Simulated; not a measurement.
Here is a job for the program.
Input:
```yaml
crystal:
  periodic: [false, false, false]
  atoms:
    - {symbol: C, position_ang: [-0.01109338, -0.01005188, 0.65819826]}
    - {symbol: Cl, position_ang: [0.00076126, 1.66832402, -0.05198398]}
    - {symbol: Cl, position_ang: [1.44532711, -0.83228868, -0.06582593]}
    - {symbol: Cl, position_ang: [-1.44217306, -0.83248762, -0.11449536]}
basis:
  gaussian:
    orbitals: def2-SVP
hamiltonian:
  xc: blyp
total_charge: -2
magnetization: {spin_polarized: true, initial_magnetization: 1}
```

Question: What does this run give for the number of basis functions, total energy, <S^2>?

Answer: 
```
Quantity                          Result
-------------------------  -------------
number of basis functions             68
total energy               -1417.8618 Eh
<S^2>                              0.751
```

So small a dianion isn't bound in the gas phase. Only the finite basis, which has no diffuse functions, keeps the extra electron on the molecule, so the energy depends on the basis and isn't that of a stable species.
